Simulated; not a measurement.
How the surface energy of the (100) face of diamond moves with the method

No measured value is used here.

| level (code) | value (J/m²) |
|---|---|
| LDA | (withheld) |
| PBE | 8.47 |
| r²SCAN | 9.04 |
| HSE06 | 9.80 |

Question: Fill in the missing entries.

Answer: 
- LDA, value (J/m²): 9.35

Computed faces are unreconstructed. Values are at the level's own relaxed cell; HSE06 at the r²SCAN cell. The program's density-functional and Hartree–Fock values are scalar-relativistic unless marked +SOC, with PAW data made under PBE.
